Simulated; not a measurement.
Breaking the F1–F2 bond in F2 (multiplicity 1 held). Energies count from the point at 1.396 Å.


R- and RO- levels are restricted; in cc, def2 and unpolarised 6-31G sets they are followed outwards from rest. Unrestricted levels (U-) break spin symmetry where that is lower. Levels need not reach the same state.

Codes used: the program.

Question: Give the energy at R = 5.586 Å at the level R-r2SCAN/cc-pVTZ.

Answer: 469 kJ/mol

Question: Predict the energy at R = 5.586 Å from R-PBE/cc-pVTZ.

Answer: 425 kJ/mol

Question: Predict the energy at R = 5.586 Å from U-B3LYP/cc-pVTZ.

Answer: 159 kJ/mol

Doubts at one or more of the structures used: a restricted determinant that unrestricted orbitals would lower (R-PBE/cc-pVTZ, R-r2SCAN/cc-pVTZ); a spin-contaminated determinant (U-B3LYP/cc-pVTZ).
